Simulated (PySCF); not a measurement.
One formula, C4H8O, several structures.

PySCF, CAM-B3LYP/def2-SVPD, density fitting, gas phase; each molecule at its own PBE0-D3(BJ)/def2-SVP geometry, one conformer. Singlet excitations by full TDDFT with frozen cores, triplets by Tamm–Dancoff TDDFT and ionisation energies by ΔSCF, from the lowest of the holes tried. 

Torsions of the conformers computed, which needn't be the lowest (atom-mapped SMILES):
- `[CH3:1][CH:2]([CH3:3])[CH:4]=[O:5]`: C1–C2–C4–O5 0°
- `[CH3:1][CH2:2][C:3]([CH3:4])=[O:5]`: C1–C2–C3–C4 178°
- `[CH2:1]=[C:2]([CH3:3])[O:4][CH3:5]`: C1–C2–O4–C5 0°
- `[OH:1][CH:2]1[CH2:3][CH2:4][CH2:5]1`: H–O1–C2–C3 176°
- `[CH2:1]=[CH:2][CH2:3][O:4][CH3:5]`: C1–C2–C3–O4 -132°, C2–C3–O4–C5 -178°
- `[CH3:1][O:2][CH:3]1[CH2:4][CH2:5]1`: C1–O2–C3–C4 -152°

Reference: `C1CCOC1`, with HOMO energy -8.55 eV, LUMO energy 1.34 eV, lowest singlet excitation 6.86 eV, lowest triplet excitation 6.73 eV, mean polarisability 50.7 au, dipole moment 1.87 D and vertical ionisation energy 9.52 eV.

Changes against it:

| molecule | Δ electronic energy (kcal/mol) | Δ HOMO energy (eV) | Δ LUMO energy (eV) | Δ lowest singlet excitation (eV) | Δ lowest triplet excitation (eV) | Δ mean polarisability (au) | Δ dipole moment (D) | Δ vertical ionisation energy (eV) |
| --- | --- | --- | --- | --- | --- | --- | --- | --- |
| CCC(C)=O | -10.4 | -0.21 | -0.57 | -2.33 | -2.77 | +2.2 | +1.16 | +0.14 |
| OC1CCC1 | +10.5 | -0.57 | -0.12 | -0.05 | -0.19 | +1.1 | -0.31 | +0.57 |
| C=CCOC | +21.6 | -0.27 | -0.13 | +0.09 | -2.37 | +6.3 | -0.60 | +0.17 |
| COC1CC1 | +24.1 | -0.15 | +0.16 | +0.33 | +0.30 | +1.7 | -0.61 | +0.05 |

Rows whose labels were lost:

| row | Δ electronic energy (kcal/mol) | Δ HOMO energy (eV) | Δ LUMO energy (eV) | Δ lowest singlet excitation (eV) | Δ lowest triplet excitation (eV) | Δ mean polarisability (au) | Δ dipole moment (D) | Δ vertical ionisation energy (eV) |
| --- | --- | --- | --- | --- | --- | --- | --- | --- |
| P | -3.2 | -0.36 | -0.94 | -2.54 | -3.01 | +2.3 | +1.05 | +0.41 |
| Q | +10.6 | +0.66 | +0.05 | -0.50 | -2.32 | +5.2 | -1.31 | -0.75 |

Which row belongs to which of `CC(C)C=O` and `C=C(C)OC`?

P = `CC(C)C=O` and Q = `C=C(C)OC`. P and Q are told apart most clearly by the lowest singlet excitation (-2.54 against -0.50 eV); P lies nearest to the labelled row of `CCC(C)=O`.

Timing: 7 timed runs behind this (TDDFT CAM-B3LYP/def2-SVPD; inputs of 13 atoms) took 24 s to 2 min of wall time each (median 36 s), on one thread of Arm Neoverse N1 (where recorded). Some hosts were shared with other jobs.
